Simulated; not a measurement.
## H2OSSi: structure from calculated spectroscopic constants

These gas-phase data were calculated for one isomer of H2OSSi at PBE0-D3(BJ)/pcseg-1 (harmonic, unscaled wavenumbers; equilibrium rotational constants with average atomic masses):

```
rotational constants            : 31.42, 3.941, 3.501 GHz
all wavenumbers above 1500 cm⁻¹ : 2726, 2284
```

Candidates:

(1) `O=[SiH]S`, a singlet
(2) `O[SiH]=S`, a singlet

**Question.** Which candidate do the data belong to?

**Answer.** Candidate (1). No mode falls between 3300 and 4000 cm⁻¹, where the O–H stretch of (2) would stand.

The same quantities for all candidates:

|  | rotational constants (GHz) | wavenumbers above 1500 cm⁻¹ | E above the lowest, PBE0-D3(BJ)/pcseg-1 (kcal/mol) |
| --- | --- | --- | --- |
| (1) | 31.42, 3.941, 3.501 | 2726, 2284 | 19.1 |
| (2) | 32.57, 4.066, 3.615 | 3844, 2322 | 0.0 |

Each candidate is one conformer. Programs: an electronic-structure code.

Timing: 4 timed runs behind this (inputs of 5 atoms) took 9.6 to 33 s of wall time each, on one thread of Arm Neoverse V1. The hosts were shared, so the times are rough. The program was a development build.
